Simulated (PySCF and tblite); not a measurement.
C4H9NO, numbered as in [CH3:1][CH:2]([CH3:3])[C:4]([NH2:5])=[O:6].

Free energies: PBE0-D3(BJ)/pcSseg-1 (IEF-PCM, chloroform) on GFN2-xTB structures plus GFN2-xTB thermal terms, symmetry and mirror images included. Conformers within 3 kcal/mol (GFN2-xTB free energy) were kept, 6 at most. GIAO shieldings: PBE0/pcSseg-1 (IEF-PCM, chloroform). Shifts are against TMS (¹H), TMS (¹³C), NH3 (¹⁵N) at the same level. Run with PySCF (density fitting) and tblite.

Torsions listed: C1–C2–C4–O6, O6–C4–N5–H5. Of a mirror pair one member is shown.

```
conformer        shape  weight %  dipole D
        1      31°, 1°      89.1      4.58
        2  -118°, 180°      10.9      4.68
```

Task: How do the computed shifts compare with measured ones?

Result: 
| nucleus | signal | leading conformer | average | measured | medium |
| --- | --- | --- | --- | --- | --- |
| ¹H | H1/H3 | 1.16 | 1.16 | 1.18 | not stated per compound (mostly CDCl3 or CCl4) |
| ¹H | H2 | 2.24 | 2.24 | 2.44 | not stated per compound (mostly CDCl3 or CCl4) |
| ¹³C | C1/C3 | 22.1 | 22.2 | 19.5 | not stated per compound (mostly CDCl3 or CCl4) |
| ¹³C | C2 | 38.7 | 39.2 | 34.9 | not stated per compound (mostly CDCl3 or CCl4) |

Measured values: Pretsch, Buehlmann, Badertscher, Structure Determination of Organic Compounds, 4th ed. (2009). Mean difference for ¹H: -0.11 ppm, scatter 0.09 ppm. Mean difference for ¹³C: 3.50 ppm, scatter 0.80 ppm. The computed shifts are unscaled and lack vibrational corrections.


¹⁵N shifts are against a computed isolated NH3 molecule, about 20 ppm from the liquid.

Timing: the calculation behind this (15 atoms in its input) took 82 s (wall time) on one thread of Arm Neoverse V2. The host was shared, so the time is rough.
